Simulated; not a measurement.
A nudged elastic band was laid between two geometries of F2Si + H2 (5 atoms, charge 0, multiplicity 1).

All numbers below come from an electronic-structure code, RKS PBE0-D4/def2-TZVP.

- movable images: 7
- climbing image: yes
- spring: 5.0 eV/Å²
- optimiser: quadratic models (default)
- start path: through a guess of the saddle point
- force threshold: 0.05 eV/Å
- iteration limit: 60
- end points: relaxed

First end point:

```xyz
5
Properties=species:S:1:pos:R:3
Si 0.909 0.381 -1.071
F 0.982 1.389 0.173
F 1.533 -0.939 -0.413
H -1.871 -0.621 0.387
H -1.552 -0.210 0.924
```

Last end point:

```xyz
5
Properties=species:S:1:pos:R:3
Si -0.050 -0.013 0.015
F 0.531 1.454 -0.146
F 1.096 -1.042 -0.360
H -1.161 -0.183 -0.938
H -0.416 -0.217 1.429
```

Problem. What changes between the two ends?

Solution. Bonds broken: H4–H5. Bonds formed: Si1–H4, Si1–H5. F2Si + H2 becomes F2H2Si.

Problem. Give the energies along the band, and the barrier.

Solution. The forces met the threshold. The highest image is number 5 of 0 to 8, 46.0 kcal/mol above the first end and 85.1 kcal/mol above the last; the last end lies 39.0 kcal/mol below the first. Neighbouring images differ by up to 1.6 eV, so the band resolves the path poorly. A vibrational analysis at the climbing image gives one clearly imaginary mode, 1520i cm⁻¹: a first-order saddle point. The orbitals stay closed-shell, which can raise the energy where a bond breaks towards radicals; this wasn't checked here.

```
image  path coordinate (Å)  energy (kcal/mol)  H4–H5 (Å)  Si1–H4 (Å)  Si1–H5 (Å)
    0                 0.00                0.0       0.75        3.30        3.22
    1                 0.39                0.1       0.75        3.10        3.09
    2                 0.79                0.6       0.75        2.69        2.77
    3                 1.18                2.9       0.75        2.21        2.42
    4                 1.57               18.1       0.87        1.73        2.01
    5                 1.97               46.0       1.23        1.48        1.76
    6                 2.38                8.5       1.60        1.44        1.51
    7                 2.79              -29.2       2.06        1.46        1.45
    8                 3.20              -39.0       2.48        1.47        1.47
```

Problem. What is the geometry of the highest image?

Solution. 
```xyz
5
Properties=species:S:1:pos:R:3
Si 0.145 0.104 -0.491
F 0.722 1.464 0.096
F 1.245 -1.023 -0.275
H -1.277 -0.233 -0.238
H -0.834 -0.311 0.909
```

Run time: 95 s on 2 threads of Arm Neoverse V1, on a shared host, peak memory 0.18 GiB.
